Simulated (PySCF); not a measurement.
Donors bound to B(Cl)3. All species are isolated molecules in the gas phase. One relaxed conformer stands for each flexible species; it need not be the lowest. Strings in code marks are SMILES.

These are B3LYP-D3(BJ)/def2-TZVP // B3LYP-D3(BJ)/def2-SVP (PySCF) values and carry that method's errors. B3LYP has the VWN-RPA correlation part, as in Gaussian. Excitations are Tamm–Dancoff values on a coarser integration grid. The basis has no diffuse functions, so Rydberg states are missing or too high.

```csv
species,S1 excitation (TDA) (eV),HOMO–LUMO gap (eV),dipole moment (D),T1 excitation (TDA) (eV),HOMO (eV)
free Lewis acid (`ClB(Cl)Cl`),5.57,(withheld),(withheld),5.39,-8.82
adduct with N(CH3)3 ([B(Cl)3(N(CH3)3)]),7.12,7.81,6.54,(withheld),-7.57
adduct with pyridine ([B(Cl)3(pyridine)]),3.85,4.60,–,3.83,-7.44
free base pyridine,(withheld),(withheld),2.22,(withheld),-7.16
adduct with CH3CN ([B(Cl)3(CH3CN)]),4.82,(withheld),9.51,4.75,(withheld)
free base CH3CN (`CC#N`),7.72,9.63,4.01,6.32,-9.19
adduct with CH3OH ([B(Cl)3(CH3OH)]),6.48,7.35,–,(withheld),-7.86
free base CH3OH (`CO`),6.93,8.32,1.67,6.53,-7.65
```

Q: Fill in the missing entries.

A: 
- free Lewis acid (`ClB(Cl)Cl`), HOMO–LUMO gap (eV): 6.90
- free Lewis acid (`ClB(Cl)Cl`), dipole moment (D): 0.00
- adduct with N(CH3)3 ([B(Cl)3(N(CH3)3)]), T1 excitation (TDA) (eV): 7.09
- free base pyridine, S1 excitation (TDA) (eV): 4.81
- free base pyridine, HOMO–LUMO gap (eV): 6.10
- free base pyridine, T1 excitation (TDA) (eV): 4.11
- adduct with CH3CN ([B(Cl)3(CH3CN)]), HOMO–LUMO gap (eV): 5.64
- adduct with CH3CN ([B(Cl)3(CH3CN)]), HOMO (eV): -7.42
- adduct with CH3OH ([B(Cl)3(CH3OH)]), T1 excitation (TDA) (eV): 6.44
